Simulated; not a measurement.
Consider the formal exchange of groups at a Mg–Cl bond: `[MgH][Cl]` + `C=C(N)S` → `[MgH][SH]` + `C=C(N)Cl`.

Calculated with an electronic-structure code (gas phase, PBE0-D4/def2-TZVP geometries, no zero-point term in ΔE). CBS: MP2 limit from def2 TZ/QZ plus the TZ coupled-cluster correction, frozen cores. Functionals use def2-TZVPP. For Mg outer-core shells are correlated without core-valence functions, which leaves a few kJ/mol of doubt a bond. Each species was taken in one conformer, which may not be the lowest.

`[MgH][Cl]`:

```xyz
3

Mg    0.074   -0.147   -0.028
Cl   -0.898    1.779    0.330
H     0.823   -1.632   -0.303
```

`C=C(N)S`:

Cartesian coordinates in Å:
```
C 0.055 0.093 -1.189
C -0.109 0.073 0.136
N -0.453 -1.039 0.884
S -0.036 1.510 1.167
H 0.052 -0.832 -1.754
H 0.163 1.019 -1.733
H 0.038 -1.135 1.760
H -0.496 -1.899 0.359
H 0.785 2.209 0.371
```

`[MgH][SH]`:

```xyz
4

Mg   -0.553   -0.263   -0.534
S     1.230    0.988    0.192
H    -1.867   -1.178   -1.084
H     1.190    0.454    1.426
```

`C=C(N)Cl`:

```xyz
8

C     1.106   -0.313   -0.396
C    -0.123    0.182   -0.288
N    -1.069   -0.123    0.666
Cl   -0.737    1.282   -1.480
H     1.730   -0.075   -1.242
H     1.489   -0.984    0.364
H    -1.693    0.632    0.903
H    -0.701   -0.602    1.473
```

```json
{"species": "`[MgH][Cl]`", "PBE-QIDH energy (Eh)": "-660.57302"}
{"species": "`C=C(N)S`", "PBE-QIDH energy (Eh)": "-531.80113"}
{"species": "`[MgH][SH]`", "PBE-QIDH energy (Eh)": "-599.14045"}
{"species": "`C=C(N)Cl`", "PBE-QIDH energy (Eh)": "-593.20216"}
```

Task: Work out ΔE.

Result: ΔE = (-599.14045) + (-593.20216) − (-660.57302) − (-531.80113) = 0.03154 Eh = +82.8 kJ/mol. CCSD(T)/CBS gives +83.7 kJ/mol.

Task: What do rigid-rotor, harmonic-oscillator terms from PBE0-D4/def2-TZVP frequencies (298.15 K, 1 bar) make of the CCSD(T)/CBS value? (Estimate.)

Result: The calculation gave: ΔZPE = -4.2 kJ/mol, ΔH = +80.0 kJ/mol, ΔS = 18 J/(mol·K), ΔG = +74.8 kJ/mol.

Largest T1 diagnostic among the species: 0.012.

Leaving LDA and LC-ωPBE aside and taking each functional with its dispersion term where it has one, the values, not all of them listed here, spread over 10.9 kJ/mol, from PBE-D4 to BHLYP-D4. From BLYP to BHLYP (50 % exact exchange), in def2-TZVPP and without D4, ΔE moves by +7.4 kJ/mol. In def2-TZVPP, CCSD(T) changes the Hartree–Fock value by −8.6 kJ/mol (the triples alone add −1.4 kJ/mol) and MP2 changes it by −6.4 kJ/mol.

Wall-clock times of runs on species here (3 to 9 atoms): PBE-D4/def2-TZVPP single point (4 runs), 0.4 to 2.8 s each; PBE0-D4/def2-TZVPP single point (4 runs), 0.4 to 3 s each; BHLYP-D4/def2-TZVPP single point (4 runs), 0.45 to 3.1 s each; PBE0-D4/def2-TZVP relaxation (4 runs), 1.7 to 25 s each; CCSD(T)/def2-TZVPP single point (4 runs), 0.9 to 71 s each; PBE0-D4/def2-TZVP vibrational analysis (4 runs), 3.8 s to 2 min each. They ran on 2 threads of Arm Neoverse V1 (where recorded). Some hosts were shared, and the program was a development build.
